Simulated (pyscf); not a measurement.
HO–Cd–OH + HF → HO–Cd–F + H₂O, a four-centre exchange (singlet surface; Cd–O, F–H broken, Cd–F, H–O formed). Optimised with ωB97X-D3(BJ)/def2-SVP in PySCF. Energies in eV from the separated reactants.

AM1 to PM7: differences of heats of formation from MOPAC, which are fitted to 298 K values and so differ in kind from electronic energies by zero-point and thermal terms. 

**Question.** In single points PM7 puts the saddle at 0.08 eV and the reaction energy at +0.19 eV. Should these be trusted to within a few kcal/mol? Compare with ωB97M-D3(BJ)/def2-TZVP.

**Answer.** ωB97M-D3(BJ)/def2-TZVP gives ΔE‡ = -0.59 eV and ΔE = -0.35 eV. PM7 lies 0.67 eV over it in the barrier and 0.55 eV over it in the reaction energy, so on this step it does not hold to within 0.13 eV. ωB97M-D3(BJ)/def2-TZVP has limits of its own. On the reactant side the descent ends in a bound adduct, 0.68 eV under the separated species and 0.06 eV under the saddle at ωB97X-D3(BJ)/def2-TZVP. On the product side the descent ends in an adduct with a Cd–O contact, 0.63 eV under the separated species and 0.37 eV under the saddle at ωB97X-D3(BJ)/def2-TZVP. At ωB97M-D3(BJ) the saddle lies under the separated reactants, which points to a path from their complex (located at ωB97X-D3(BJ) alone). At ωB97M-D3(BJ) the saddle lies under the separated products, which points to a path from their complex (located at ωB97X-D3(BJ) alone). What is counted as broken (Cd–O) persists as a longer contact in the product adduct; parting that adduct is a step of its own. One saddle was located; it need not be the lowest between these sides. In the def2 sets elements past Kr carry core potentials, without spin-orbit coupling.
